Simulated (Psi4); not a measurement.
# C2H5N (SMILES CC[N]): levels of theory compared

Aim: a comparison of 4 runs (UGAM/heavy-aug-cc-pVDZ, UB97-1/d-aug-cc-pVDZ, UMP2/aug-cc-pVDZ) of C2H5N. 

The calculation is run with Psi4 1.11.

## 1. The system as given

The species is C2H5N (8 atoms), meant as a triplet with charge 0. As SMILES, `CC[N]`. The coordinates come from a GFN2-xTB relaxation.

Bond lengths: C1–C2 1.550 Å, C2–N3 1.348 Å, C1–H4 1.086 Å, C1–H5 1.086 Å, C1–H6 1.086 Å, C2–H7 1.109 Å, C2–H8 1.109 Å. Some angles: C1–C2–N3 114.3°, C1–C2–H7 108.0°, C1–C2–H8 108.0°, N3–C2–H7 109.8°, N3–C2–H8 109.8°, C2–C1–H4 109.5°, C2–C1–H5 109.5°, C2–C1–H6 109.5°, H7–C2–H8 106.5°, H4–C1–H5 109.7°.

## 2. A single-point energy at UGAM/heavy-aug-cc-pVDZ (DKH3, density fitting) (run 1)

File c2h5n.dat:

```
memory 1.6 GB

molecule molecule1 {
  0 3
  C     -0.439950     0.588940    -0.300370
  C      0.398270    -0.575080     0.287330
  N      1.708190    -0.294140     0.439970
  H     -1.478720     0.282110    -0.385220
  H     -0.055790     0.854060    -1.281370
  H     -0.366560     1.454920     0.351490
  H      0.277100    -1.454920    -0.377620
  H     -0.042530    -0.855890     1.265800
  units angstrom
}

set globals {
  reference uks
  scf_type df
  relativistic dkh
  dkh_order 3
}

energy("gam/heavy-aug-cc-pVDZ")
```

Command:

```bash
$ psi4 -n 1 c2h5n.dat c2h5n.out
```

c2h5n.out:

```text
[...]
  Running in c1 symmetry.
[...]
  Nuclear repulsion =   69.599841765202882
[...]
  Multiplicity = 3
[...]
  Nalpha       = 13
  Nbeta        = 11
[...]
    Number of basis functions: 94
[...]
   @DF-UKS iter   1:  -133.59282278367360   -2.86806e-01   8.65515e-03 DIIS/ADIIS
[...]
   @DF-UKS iter  10:  -133.97443596630464   -1.47581e-08   2.89591e-07 DIIS
[...]
   @S^2 Observed:                2.010824353E+00
[...]
    Orbital Energies [Eh]
    ---------------------
    Alpha Occupied:
       1A    -14.061895     2A     -9.971067     3A     -9.948172
       4A     -0.846946     5A     -0.670848     6A     -0.540051
       7A     -0.438837     8A     -0.402095     9A     -0.363915
      10A     -0.344566    11A     -0.325044    12A     -0.227097
      13A     -0.224809
    Alpha Virtual:
      14A      0.006075    15A      0.018347    16A      0.032792
      17A      0.036928    18A      0.066979    19A      0.071269
      20A      0.075504    21A      0.107041    22A      0.122501
      23A      0.132913    24A      0.138466    25A      0.154905
[...]
  @DF-UKS Final Energy:  -133.97443596630464
   => Energetics <=
    Nuclear Repulsion Energy =             69.5998417652028820
    One-Electron Energy =                -317.1640191521593692
    Two-Electron Energy =                 133.2391059456578546
    DFT Exchange-Correlation Energy =     -19.6493645250060176
    Empirical Dispersion Energy =           0.0000000000000000
    VV10 Nonlocal Energy =                  0.0000000000000000
    Total Energy =                       -133.9744359663046396
[...]
 Multipole Moments:
 ------------------------------------------------------------------------------------
     Multipole            Electronic (a.u.)      Nuclear  (a.u.)        Total (a.u.)
 ------------------------------------------------------------------------------------
 L = 1.  Multiply by 2.5417464519 to convert [e a0] to [Debye]
 Dipole X            :          3.0333726           -3.9333225           -0.8999498
 Dipole Y            :         -0.7803250            0.6630358           -0.1172892
 Dipole Z            :          0.8756433           -1.0081624           -0.1325191
 Magnitude           :                                                    0.9171847
[...]
```

It took 7.8 s on 1 thread of Intel Xeon 6975P-C (Granite Rapids), shared host; peak memory 0.72 GiB.

## 3. A single-point energy at UGAM/heavy-aug-cc-pVDZ (density fitting) (run 2)

File job.json:

```json
{
  "schema_name": "qcschema_input",
  "schema_version": 1,
  "molecule": {
    "schema_name": "qcschema_molecule",
    "schema_version": 2,
    "symbols": ["C", "C", "N", "H", "H", "H", "H", "H"],
    "geometry": [-0.83138501, 1.1129353, -0.56761704, 0.75262122, -1.0867437, 0.54297501, 3.22801127, -0.55584404, 0.8314228, -2.79437582, 0.53311064, -0.7279603, -0.10542782, 1.61393949, -2.42143836, -0.69269801, 2.74940033, 0.66421984, 0.52364311, -2.74940033, -0.71359838, -0.08037005, -1.61739769, 2.39201533],
    "molecular_charge": 0,
    "molecular_multiplicity": 3
  },
  "driver": "energy",
  "model": {
    "method": "gam",
    "basis": "heavy-aug-cc-pVDZ"
  },
  "keywords": {
    "reference": "uks",
    "scf_type": "df"
  }
}
```

Command:

```bash
$ psi4 --qcschema job.json -n 1 --memory 1600MB
```

stdout:

```text
[...]
  Running in c1 symmetry.
[...]
  Nuclear repulsion =   69.599841783691275
[...]
  Multiplicity = 3
[...]
  Nalpha       = 13
  Nbeta        = 11
[...]
    Number of basis functions: 94
[...]
   @DF-UKS iter   1:  -133.53826851198727   -2.85999e-01   8.64562e-03 DIIS/ADIIS
[...]
   @DF-UKS iter  10:  -133.91903899605512   -1.47630e-08   2.88722e-07 DIIS
[...]
   @S^2 Observed:                2.010832837E+00
[...]
    Orbital Energies [Eh]
    ---------------------
    Alpha Occupied:
       1A    -14.051044     2A     -9.965423     3A     -9.942516
       4A     -0.846355     5A     -0.670472     6A     -0.539787
       7A     -0.438964     8A     -0.402161     9A     -0.363980
      10A     -0.344656    11A     -0.325069    12A     -0.227184
      13A     -0.224903
    Alpha Virtual:
      14A      0.006105    15A      0.018385    16A      0.032772
      17A      0.036957    18A      0.066994    19A      0.071255
      20A      0.075500    21A      0.107054    22A      0.122485
      23A      0.132964    24A      0.138475    25A      0.154883
[...]
  @DF-UKS Final Energy:  -133.91903899605512
   => Energetics <=
    Nuclear Repulsion Energy =             69.5998417836912751
    One-Electron Energy =                -317.0999622665517563
    Two-Electron Energy =                 133.2290083588349887
    DFT Exchange-Correlation Energy =     -19.6479268720296112
    Empirical Dispersion Energy =           0.0000000000000000
    VV10 Nonlocal Energy =                  0.0000000000000000
    Total Energy =                       -133.9190389960551215
[...]
 Multipole Moments:
 ------------------------------------------------------------------------------------
     Multipole            Electronic (a.u.)      Nuclear  (a.u.)        Total (a.u.)
 ------------------------------------------------------------------------------------
 L = 1.  Multiply by 2.5417464519 to convert [e a0] to [Debye]
 Dipole X            :          3.0320871           -3.9333224           -0.9012354
 Dipole Y            :         -0.7805674            0.6630358           -0.1175316
 Dipole Z            :          0.8754813           -1.0081624           -0.1326812
 Magnitude           :                                                    0.9185005
[...]
```

The result, in JSON:

```text
{
 "driver": "energy",
 "model": {
  "method": "gam",
  "basis": "heavy-aug-cc-pVDZ"
 },
 "success": true,
 "return_result": -133.91903899605512,
 "properties": {
  "calcinfo_nbasis": 94,
  "calcinfo_nmo": 94,
  "calcinfo_nalpha": 13,
  "calcinfo_nbeta": 11,
  "calcinfo_natom": 8,
  "nuclear_repulsion_energy": 69.59984178369128,
  "return_energy": -133.91903899605512,
  "scf_one_electron_energy": -317.09996226655176,
  "scf_two_electron_energy": 133.229008358835,
  "scf_xc_energy": -19.64792687202961,
  "scf_dipole_moment": [-0.9012353531621113, -0.11753162808717121, -0.1326811635888998],
  "scf_total_energy": -133.91903899605512,
  "scf_iterations": 10
 }
}
```

Run time: 8.4 s. Hardware: 1 thread of Intel Xeon 6975P-C (Granite Rapids), shared host; peak memory 0.71 GiB.

Run 3 isn't shown in full; the table further down has it.

## 4. The energy at UMP2/aug-cc-pVDZ (run 4)

File job.py:

```python
import psi4

psi4.set_memory(1600000000)
psi4.set_num_threads(1)
psi4.core.set_output_file('run.log', False)

molecule = psi4.geometry("""
0 3
C     -0.439950     0.588940    -0.300370
C      0.398270    -0.575080     0.287330
N      1.708190    -0.294140     0.439970
H     -1.478720     0.282110    -0.385220
H     -0.055790     0.854060    -1.281370
H     -0.366560     1.454920     0.351490
H      0.277100    -1.454920    -0.377620
H     -0.042530    -0.855890     1.265800
units angstrom
symmetry c1
no_reorient
no_com
""")

psi4.set_options({
    'basis': 'aug-cc-pVDZ',
    'reference': 'uhf',
    'puream': True,
    'e_convergence': 1e-09,
    'd_convergence': 1e-08,
    'scf_type': 'pk',
    'num_frozen_docc': 3,
    'mp2_type': 'conv',
    'maxiter': 200,
})

energy_value, wavefunction = psi4.energy("mp2", return_wfn=True)
print('E =', round(energy_value, 9))
```

Command:

```bash
$ python job.py
```

run.log:

```text
[...]
  Running in c1 symmetry.
[...]
  Nuclear repulsion =   69.599841765202882
[...]
  Multiplicity = 3
[...]
  Nalpha       = 13
  Nbeta        = 11
[...]
    Number of basis functions: 114
[...]
   @UHF iter   1:  -132.90350091669379   -7.92319e-01   3.53148e-03 DIIS/ADIIS
[...]
   @UHF iter  15:  -133.05344940476448   -4.03588e-12   6.17137e-09 DIIS
[...]
   @S^2 Observed:                2.024913170E+00
[...]
    Orbital Energies [Eh]
    ---------------------
    Alpha Occupied:
       1A    -15.614269     2A    -11.259675     3A    -11.239573
       4A     -1.250468     5A     -0.993711     6A     -0.816526
       7A     -0.672410     8A     -0.633124     9A     -0.576933
      10A     -0.550056    11A     -0.530911    12A     -0.442492
      13A     -0.439958
    Alpha Virtual:
      14A      0.035922    15A      0.048572    16A      0.049745
      17A      0.059670    18A      0.078043    19A      0.106408
      20A      0.119465    21A      0.137161    22A      0.144360
      23A      0.159105    24A      0.170999    25A      0.171305
[...]
  @UHF Final Energy:  -133.05344940476448
   => Energetics <=
    Nuclear Repulsion Energy =             69.5998417652028820
    One-Electron Energy =                -316.7079539977005425
    Two-Electron Energy =                 114.0546628277331962
    Total Energy =                       -133.0534494047644785
  UHF NO Occupations:
  HONO-2 :   11  A 1.9942368
  HONO-1 :   12  A 1.0000000
[...]
 Multipole Moments:
 ------------------------------------------------------------------------------------
     Multipole            Electronic (a.u.)      Nuclear  (a.u.)        Total (a.u.)
 ------------------------------------------------------------------------------------
 L = 1.  Multiply by 2.5417464519 to convert [e a0] to [Debye]
 Dipole X            :        -19.7936578           18.9742676           -0.8193903
 Dipole Y            :          3.0928444           -3.2041062           -0.1112619
 Dipole Z            :         -4.9843467            4.8653456           -0.1190011
 Magnitude           :                                                    0.8354285
[...]
	SCS-MP2 Total Energy (a.u.)        :  -133.45426496862993
	SOS-MP2 Total Energy (a.u.)        :  -133.42271523551773
	SCSN-MP2 Total Energy (a.u.)       :  -133.22003199559691
[...]
	SOS-PI-MP2 Total Energy (a.u.)     :  -133.48425954064325
[...]
	MP2 Total Energy (a.u.)            :  -133.45582012972881
[...]
```

On the terminal:

```text
E = -133.45582013
```

Run time: 9.9 s. Hardware: 1 thread of Intel Xeon 6975P-C (Granite Rapids), shared host; peak memory 0.87 GiB.

## 5. All runs side by side

```
run                                           level  integrals  integral approximation  energy (Eh)  dipole moment (D)  HOMO energy (eV)  LUMO energy (eV)  wall time
  1  UGAM/heavy-aug-cc-pVDZ (DKH3, density fitting)         df       program's default  -133.974436               2.33             -6.12             -2.97      7.8 s
  2        UGAM/heavy-aug-cc-pVDZ (density fitting)         df       program's default  -133.919039               2.33             -6.12             -2.97      8.4 s
  3          UB97-1/d-aug-cc-pVDZ (density fitting)         df       program's default  -133.834866               2.38             -7.27             -2.29       15 s
  4                                UMP2/aug-cc-pVDZ         pk                    none  -133.455820                  –            -11.97              0.93      9.9 s
```

## 6. What came out

```
                                                         quantity          value
                                              run 4: total energy  -133.45582 Eh
run 4: HOMO energy (Hartree–Fock orbitals) (highest over α and β)      -11.97 eV
 run 4: LUMO energy (Hartree–Fock orbitals) (lowest over α and β)        0.93 eV
               run 4: correlation energy (3 core orbitals frozen)     -402.4 mEh
                         run 4: ⟨S²⟩ of the reference determinant          2.025
```

What this shows: Over runs 1, 2, 3 the dipole moment (its size) runs from 2.33 D (UGAM/heavy-aug-cc-pVDZ) to 2.38 D (UB97-1/d-aug-cc-pVDZ). The two ends differ in method and basis and Hamiltonian. Totals of different functionals can't be ranked against each other. All runs together took 41 s, the longest 15 s.
